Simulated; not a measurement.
System: C3H10O4Si (charge 0, singlet). 
Geometry from a B3LYP-D3(BJ)/def2-TZVP optimisation:
```
Si
O 1 1.6268
C 2 1.4205 1 124.93
H 3 1.0897 2 107.95 1 -175.21
H 3 1.0922 4 109.15 2 -120.71
H 3 1.0933 4 108.83 5 -118.80
O 1 1.6289 2 106.73 3 48.52
C 7 1.4206 1 124.71 2 -171.80
H 8 1.0897 7 107.96 1 175.11
H 8 1.0922 9 109.16 7 120.78
H 8 1.0935 9 108.82 10 118.69
O 1 1.6292 2 107.29 3 171.66
C 12 1.4216 1 124.22 2 -48.91
H 13 1.0896 12 107.94 1 178.38
H 13 1.0921 14 109.20 12 120.68
H 13 1.0935 14 108.84 15 118.73
O 1 1.6370 2 114.56 3 -69.69
H 17 0.9601 1 117.22 2 -82.16
```
Charge 0, spin multiplicity 1.


Quantity: enthalpy of formation at 298 K (from the atomisation energy, B3LYP-D3(BJ)/def2-TZVP harmonic zero-point and thermal terms from the program, and the atoms' enthalpies of formation in the G2/97 table, which holds older values for B and Si; no spin-orbit terms, and no core term in the frozen-core levels), in kJ/mol. Valence correlation only, unless marked. UHF or UKS for open shells. Spin-orbit coupling is left out. Non-relativistic. The coupled-cluster limit lacks core correlation, which all-electron functionals hold. Basis-set limits of correlation are two-point, X^-3; Hartree-Fock from the larger set. The bracket is a focal-point correction in the basis named.

```csv
level,program,enthalpy of formation at 298 K (kJ/mol)
BLYP-D3(BJ)/def2-TZVPD,unnamed code + dftd3,-1183.0
r2SCAN0/def2-TZVPD,unnamed code,-1077.4
HSE06-D4/def2-TZVPD,unnamed code + dftd4,-1184.0
B2PLYP-D3(BJ)/def2-TZVPD,unnamed code + dftd3,-1145.9
B2PLYP/def2-TZVPD,unnamed code,-1116.0
MP2/STO-3G,unnamed code,-351.7
CCSD/aug-cc-pV(T+d)Z,unnamed code,-977.7
CCSD/cc-pV(T+d)Z,unnamed code,-933.5
CCSD(T)/cc-pV(D+d)Z,unnamed code,-576.9
"RI-MP2/CBS(aug-cc-pV(T+d)Z,aug-cc-pV(Q+d)Z)+[CCSD(T)-MP2]/aug-cc-pV(T+d)Z",unnamed code,-1245.7
```
